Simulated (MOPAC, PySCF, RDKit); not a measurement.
Pair of molecules: H2O (SMILES O) (first 3 atoms) with H2O (SMILES O); geometry from B3LYP-D3(BJ)/def2-TZVP, rigid monomers moved along the line of their centres of mass till O1···H5 is 2.22 Å.
(charge 0, multiplicity 1):
```xyz
6

O     -0.092     0.246     0.605
H      0.778     0.273     0.192
H     -0.551    -0.498     0.199
O      0.300    -0.420     3.695
H      0.140    -0.144     2.779
H     -0.095     0.265     4.241
```

Interaction energies are E(AB) − E(A) − E(B) at the monomers' geometry in the complex; basis-set methods are counterpoise corrected. Rows marked so take none. RDKit's UFF carries no charges.

Rows in 6-31G* carry no dispersion term and start afresh at each structure (6-31G* with six Cartesian d functions). The state that PM6 reach isn't checked.

The values were computed with MOPAC for PM6 (differences of heats of formation); PySCF for 6-31G* rows; RDKit for the force fields. 

One of these levels gives -14.3 kJ/mol for the interaction energy. Name it.
(A) MMFF94
(B) PM6
(C) HF/6-31G* (no counterpoise)
(D) UFF

B, PM6. The others give -19.4 (MMFF94), 11.2 (UFF), -22.7 (HF/6-31G* (no counterpoise))
